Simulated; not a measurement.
Input (CCSD(T)/def2-QZVPPD):
A basis named .json is the Basis Set Exchange file of that set.

Input:
```yaml
crystal:
  periodic: [false, false, false]
  atoms:
    - {symbol: Tl, position_ang: [0.00000000, 0.00000000, 0.00000000]}
basis:
  gaussian:
    orbitals: def2-QZVPPD.json
total_charge: 1
magnetization: {spin_polarized: false}
correlation: {method: ccsd_t, electrons: outside_noble_gas}
scf: {lower_state_search: full}
```

End of the output:

```
integrals: 0.07 GiB planned
540 factors; integrals over basis functions are off by at most 1.5e-4 eV
mean field: 0.15 GiB planned
mean field evaluation 1: about -4662.0424 eV, gradient 8.9e0 eV
mean field evaluation 2: about -4662.0425 eV, gradient 8.9e0 eV
mean field evaluation 4: about -4662.1612 eV, gradient 2.3e-1 eV
mean field evaluation 8: about -4662.1616 eV, gradient 3.1e-4 eV
mean field -4662.16164371 eV, -171.3312802796 hartree, gradient 2.6e-6 eV, S^2 0.000000; 0 other end points of the search recorded, 0 dependent functions left out
9 core orbitals not correlated
reference -4662.16164371 eV, -171.3312802796 hartree; 1, 1 occupied and 78, 78 virtual orbitals, 540 factors
second order -0.57570322 eV of doubles, -0.00000000 eV of singles
coupled cluster: 0.16 GiB planned
cycle   1  -0.69034489 eV  change   -1.1e-1 eV  update   3.6e-2
cycle   2  -0.76147546 eV  change   -7.1e-2 eV  update   1.5e-2
cycle   3  -0.76063984 eV  change    8.4e-4 eV  update   8.1e-4
cycle   4  -0.76099913 eV  change   -3.6e-4 eV  update   1.1e-4
cycle   5  -0.76094236 eV  change    5.7e-5 eV  update   2.0e-5
cycle   6  -0.76093990 eV  change    2.5e-6 eV  update   2.2e-6
perturbative correction 0.00000000 eV, 0.0000000000 hartree
Total energy: -4662.92258361 eV, -171.3592443053 hartree
```
